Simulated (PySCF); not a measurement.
Species: C4H9S2 (doublet state).
Structure used (GFN2-xTB), in Å, numbered top down from 1:
```xyz
15
C4H9S2 angstrom
C     -2.7207   -0.3223   -0.1265
C     -1.6162   -0.1288    0.8201
C     -0.5623    0.8198    0.2139
S      0.8480    1.0906    1.3503
S      1.8103   -0.6918    1.2711
C      2.9921   -0.4201   -0.0931
H     -2.6437   -1.0506   -0.9105
H     -3.5325    0.3779   -0.1628
H     -1.9688    0.3179    1.7527
H     -1.1189   -1.0770    1.0441
H     -0.1722    0.4256   -0.7239
H     -0.9793    1.8107    0.0433
H      3.6448    0.4083    0.1622
H      2.4522   -0.2154   -1.0124
H      3.5627   -1.3369   -0.1900
```

The hyperfine couplings belong to this conformer and change with its torsions.

As a line formula: `[CH2]CCSSC` [radical].

Method: UKS B3LYP, pcH-1 on C H S, non-relativistic, mean-field spin-orbit, GIAO in PySCF 2.14.0. Isolated species at its GFN2-xTB geometry (one conformer only). Couplings are sensitive to structure, and on GFN2-xTB geometries they can be far from those on DFT ones. No stability test was run, so a lower SCF solution isn't excluded.

Problem. Where do the isotropic ENDOR lines of H7/H8, H9/H10 and H11/H12 fall at 344.8 mT, to first order?

Solution. ν± = |νn ± a/2|, one line for each electron-spin manifold; νn = |g_N| × 7.62259 MHz/T × B.

```csv
nuclei,isotope,g_N,νn (MHz),a_iso (MHz),lower line (MHz),upper line (MHz)
H7/H8,1H,5.5857,14.68,-61.73,16.19,45.55
H9/H10,1H,5.5857,14.68,34.69,2.67,32.03
H11/H12,1H,5.5857,14.68,-3.84,12.76,16.60
```

Problem. Which pairs are centred on the nuclear Larmor frequency, and which on half the coupling?

Solution. Centred on νn, since |a| < 2νn: H11/H12. Centred on |a|/2 and split by 2νn: H7/H8 and H9/H10.

Problem. At what field would the lower line of H9/H10 fall to zero frequency?

Solution. Where νn = |a|/2, that is B = 17.35 MHz/(5.5857 × 7.62259 MHz/T) = 407 mT, as far as first order holds there.

Means are taken over nuclei equivalent by connectivity, which assumes that they swap fast. The 1H value of +34.7 MHz is a mean of couplings from 31.7 to 37.7 MHz in this one geometry, not an average over conformers.

Time: 67 s wall (grids of density and orbitals included); peak memory 0.90 GiB. Hardware: one thread of an Arm Neoverse V1, on a shared host.
